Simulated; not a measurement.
Input for the program: R-r2SCAN/def2-TZVPPD on H2O (SMILES O) with ghost functions, monomers drawn apart or pushed together. Files ending in .json are basis or fitting sets from the Basis Set Exchange.

Input:
```yaml
crystal:
  periodic: [false, false, false]
  atoms:
    - {symbol: O, position_ang: [-0.71713349, 0.58540542, 0.45083050]}
    - {symbol: H, position_ang: [-0.62531740, -0.06651684, 1.16799908]}
    - {symbol: H, position_ang: [-0.58808702, 0.09518473, -0.36621523]}
basis:
  gaussian:
    orbitals: def2-TZVPPD.json
    ghost_atoms:
      - {symbol: C, position_ang: [0.27082459, 1.30756238, 3.36225243]}
      - {symbol: C, position_ang: [0.10995260, -0.18173598, 3.53060691]}
      - {symbol: C, position_ang: [0.46747517, -0.75874158, 4.87743847]}
      - {symbol: O, position_ang: [-0.29384458, -0.89478766, 2.63335908]}
      - {symbol: H, position_ang: [1.21579359, 1.64463575, 3.79288995]}
      - {symbol: H, position_ang: [0.20316934, 1.59087853, 2.31444986]}
      - {symbol: H, position_ang: [-0.52717734, 1.80841809, 3.91875560]}
      - {symbol: H, position_ang: [0.16377011, -1.80113235, 4.93558621]}
      - {symbol: H, position_ang: [1.54897153, -0.68709311, 5.02314917]}
      - {symbol: H, position_ang: [0.00147689, -0.18244289, 5.67962467]}
hamiltonian:
  xc: {name: r2SCAN}
scf: {lower_state_search: off}
```

Question: Give the final energy of this run.

Answer: -76.4254 hartree.

Question: How many basis functions does it have, and what does it roughly cost on one machine?

Answer: 327 functions; about 6 core-seconds (a rough figure).
